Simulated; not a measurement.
in.yaml

```yaml
crystal:
  periodic: [false, false, false]
  atoms:
    - {symbol: B, position_ang: [0.000000, -0.166725, 0.821814]}
    - {symbol: C, position_ang: [0.000000, 0.069000, -0.670687]}
    - {symbol: H, position_ang: [0.000000, 0.643783, 1.698084]}
    - {symbol: H, position_ang: [0.000000, 1.062299, -1.123373]}
    - {symbol: H, position_ang: [0.000000, -0.740028, -1.397397]}
basis:
  gaussian: {orbitals: cc-pVDZ}
magnetization: {spin_polarized: false, initial_magnetization: 4}
correlation: {method: mp2, electrons: outside_noble_gas}
output: {forces: true}
```

```sh
$ dft run in.yaml --threads 1 --pin off --events-out ev --progress --plain --max-ram 2393MiB
```

Log:

```
393 factors; integrals over basis functions are off by at most 1.1e-3 eV
mean field evaluation 1: about -1738.3273 eV, gradient 1.3e1 eV
mean field evaluation 2: about -1738.3284 eV, gradient 1.3e1 eV
mean field evaluation 4: about -1739.7272 eV, gradient 1.4e0 eV
mean field evaluation 8: about -1739.7947 eV, gradient 9.3e-1 eV
mean field evaluation 16: about -1739.9235 eV, gradient 1.1e-5 eV
mean field evaluation 32: about -1737.7246 eV, gradient 9.2e0 eV
mean field -1739.92349040 eV, -63.9410089097 hartree, gradient 2.6e-6 eV, S^2 6.000000; 3 other end points of the search recorded, 0 dependent functions left out
2 core orbitals not correlated: weight in the atoms' cores, before any rotation towards them, 1.000 or more for the frozen orbitals, at most 0.000 for the correlated occupied ones
reference -1739.92349040 eV, -63.9410089097 hartree; 7, 3 occupied and 34, 38 virtual orbitals, 393 factors
second order -4.44032326 eV of doubles, -0.08560907 eV of singles
the calculation of the forces begins
Total energy: -1744.44942273 eV, -64.1073338551 hartree
Atom 0 at     0.000000    -0.166725     0.821814 Å, force    -0.000000    -5.959453     3.412039 eV/Å
Atom 1 at     0.000000     0.069000    -0.670687 Å, force     0.000000     3.437614    -5.038535 eV/Å
Atom 2 at     0.000000     0.643783     1.698084 Å, force     0.000000     3.251748     1.027108 eV/Å
Atom 3 at     0.000000     1.062299    -1.123373 Å, force    -0.000000     0.115967     0.038411 eV/Å
Atom 4 at     0.000000    -0.740028    -1.397397 Å, force    -0.000000    -0.845877     0.560977 eV/Å
Dipole moment:    -0.000000     0.335437    -0.149689 e Å
```

Forces (eV/Å):
```
B    0.000 -5.959  3.412
C    0.000  3.438 -5.039
H    0.000  3.252  1.027
H    0.000  0.116  0.038
H    0.000 -0.846  0.561
```

Ran on 1 thread of AMD EPYC, shared host: 5 s wall, 0.09 GiB peak host memory.
